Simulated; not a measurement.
System: sum formula BClF$_{2}$ (charge 0, singlet). SMILES: FB(F)Cl
Geometry: optimised at B3LYP-D3(BJ)/def2-TZVP.


Property: enthalpy of formation at 298 K (from the atomisation energy, B3LYP-D3(BJ)/def2-TZVP harmonic zero-point and thermal terms from the program, and the atoms' enthalpies of formation in the G2/97 table, which holds older values for B and Si; no spin-orbit terms, and no core term in the frozen-core levels), in kcal/mol. Correlated levels leave the core frozen unless marked. Open shells are spin-unrestricted. Spin-orbit coupling is left out. Non-relativistic unless marked X2C. The coupled-cluster limit lacks core correlation, which all-electron functionals hold. CBS marks a two-point X^-3 extrapolation of the correlation energy; Hartree-Fock from the larger set (for Q and 5 zeta extrapolated as (X+1)exp(-9√X)).

```
level                               program  enthalpy of formation at 298 K (kcal/mol)
---------------------------  --------------  -----------------------------------------
HF/6-31G*                           unnamed                                     -114.3
HF/aug-cc-pV(Q+d)Z                  unnamed                                     -114.9
PBE0-D3(BJ)/def2-TZVPD      unnamed + dftd3                                     -212.5
HSE06-D3(BJ)/def2-TZVPD     unnamed + dftd3                                     -212.8
CAM-B3LYP-D3(BJ)/def2-TZVPD  unnamed + dftd3                                     -212.6
CAM-B3LYP-D4/def2-TZVPD     unnamed + dftd4                                     -212.8
LC-wPBE-D4/def2-TZVPD       unnamed + dftd4                                     -215.2
```

What does CCSD(T)/CBS(cc-pV(Q+d)Z,cc-pV(5+d)Z) give?

-212.0 kcal/mol
